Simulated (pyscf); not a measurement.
PySCF, gas phase, ωB97X-D3(BJ)/def2-SVP geometries.

HO–Zr(OH)(OH)–Cl + hydrogen (H₂) → water (H₂O) + HO–ZrH(OH)–Cl
Surface: singlet. Broken: O–Zr, H–H. Formed: H–O, H–Zr. Give ΔE‡ and ΔE from ωB97M-D3(BJ)/def2-TZVP, relative to the separated reactants.

ΔE‡ = 134.9 kJ/mol, ΔE = +149.7 kJ/mol. Zero-point energy shifts the barrier by +11.4 kJ/mol. It is a four-centre exchange, with an imaginary mode of 1108i cm⁻¹. On the product side the descent ends in an adduct with a O–Zr contact, 69.1 kJ/mol under the separated species and 43.9 kJ/mol under the saddle at ωB97X-D3(BJ)/def2-TZVP. At ωB97M-D3(BJ) the saddle lies under the separated products, which points to a path from their complex (located at ωB97X-D3(BJ) alone), and parting the products costs more than the saddle. What is counted as broken (O–Zr) persists as a longer contact in the product adduct; parting that adduct is a step of its own. At the saddle there is also a short H–Zr contact that neither side keeps. This is the saddle that the search found; another between the same sides may lie lower. Elements past Kr carry the def2 core potentials, without spin-orbit coupling.
